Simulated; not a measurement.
The molecule O2, multiplicity 3 (the spin of the measured ground state).

D_e counts from the fitted minimum to each atom's lowest state at the same level, without counterpoise.

The values were computed with an electronic-structure code. Each number belongs to the level named beside it.

One of these levels gives 100.55 kcal/mol for the bond energy D_e. Name it.
A) BHLYP/def2-TZVPP
B) PBE/def2-TZVPP
C) CAM-B3LYP/def2-TZVPP

A, BHLYP/def2-TZVPP. The others give 144.05 (PBE/def2-TZVPP), 124.55 (CAM-B3LYP/def2-TZVPP)
